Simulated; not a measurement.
A nudged elastic band was laid between two geometries of CH5ClSi (8 atoms, charge 0, multiplicity 1).

All numbers below come from RKS B3LYP-D4/def2-SVP.

```yaml
movable_images: 5
climbing_image: yes
spring: 5.0 eV/Å²
optimiser: quadratic models (default)
start_path: through a guess of the saddle point
force_threshold: 0.05 eV/Å
iteration_limit: 60
end_points: relaxed
```

First end point:

```xyz
8
Properties=species:S:1:pos:R:3
Si 0.265 0.039 0.019
Cl 0.226 -0.084 2.103
H 1.684 0.191 -0.402
C -0.767 1.501 -0.533
H -1.812 1.390 -0.202
H -0.370 2.437 -0.110
H -0.758 1.586 -1.632
H -0.275 -1.240 -0.519
```

Last end point:

```xyz
8
Properties=species:S:1:pos:R:3
Si 0.052 -0.171 -0.676
Cl 1.610 0.255 1.730
H 1.756 -0.137 0.439
C -0.889 1.484 -0.683
H -1.754 1.368 -1.366
H -1.304 1.730 0.309
H -0.278 2.325 -1.043
H -0.999 -1.034 0.013
```

Question: What changes between the two ends?

Answer: Bonds broken: Si1–Cl2, Si1–H3. Bonds formed: Cl2–H3. CH5ClSi becomes CH4Si + ClH.

Question: What energy profile does the band end with?

Answer: It converged. The highest image is number 5 of 0 to 6, 3.12 eV above the first end and 0.00 eV above the last; the last end lies 3.12 eV above the first. Neighbouring images differ by up to 2.5 eV, so the band resolves the path poorly. The top lies less than 8 meV above the higher end, about what the thresholds resolve: that end is a shoulder or a very shallow well. A vibrational analysis at the climbing image gives one clearly imaginary mode, 215i cm⁻¹: a first-order saddle point. The orbitals stay closed-shell, which can raise the energy where a bond breaks towards radicals; this wasn't checked here.

```json
{"image": "0", "path coordinate (Å)": "0.00", "energy (eV)": "0.00", "Si1–Cl2 (Å)": "2.09", "Si1–H3 (Å)": "1.49", "Cl2–H3 (Å)": "2.91"}
{"image": "1", "path coordinate (Å)": "1.16", "energy (eV)": "0.06", "Si1–Cl2 (Å)": "2.09", "Si1–H3 (Å)": "1.49", "Cl2–H3 (Å)": "2.90"}
{"image": "2", "path coordinate (Å)": "2.32", "energy (eV)": "0.04", "Si1–Cl2 (Å)": "2.09", "Si1–H3 (Å)": "1.49", "Cl2–H3 (Å)": "2.91"}
{"image": "3", "path coordinate (Å)": "3.48", "energy (eV)": "0.01", "Si1–Cl2 (Å)": "2.09", "Si1–H3 (Å)": "1.49", "Cl2–H3 (Å)": "2.92"}
{"image": "4", "path coordinate (Å)": "4.64", "energy (eV)": "0.58", "Si1–Cl2 (Å)": "2.14", "Si1–H3 (Å)": "1.47", "Cl2–H3 (Å)": "2.42"}
{"image": "5", "path coordinate (Å)": "5.80", "energy (eV)": "3.12", "Si1–Cl2 (Å)": "2.80", "Si1–H3 (Å)": "1.88", "Cl2–H3 (Å)": "1.41"}
{"image": "6", "path coordinate (Å)": "5.96", "energy (eV)": "3.12", "Si1–Cl2 (Å)": "2.90", "Si1–H3 (Å)": "2.04", "Cl2–H3 (Å)": "1.36"}
```

Question: What is the geometry of the highest image?

Answer: 
```xyz
8
Properties=species:S:1:pos:R:3
Si 0.054 -0.178 -0.612
Cl 1.580 0.279 1.688
H 1.672 -0.147 0.351
C -0.871 1.482 -0.676
H -1.723 1.365 -1.373
H -1.294 1.754 0.305
H -0.240 2.305 -1.042
H -0.986 -1.040 0.082
```

The band took 16 iterations and of the order of 3 core-minutes.

Time of the run: 3.2 min on 1 thread of Arm Neoverse V2 (shared host), peak memory 0.16 GiB.
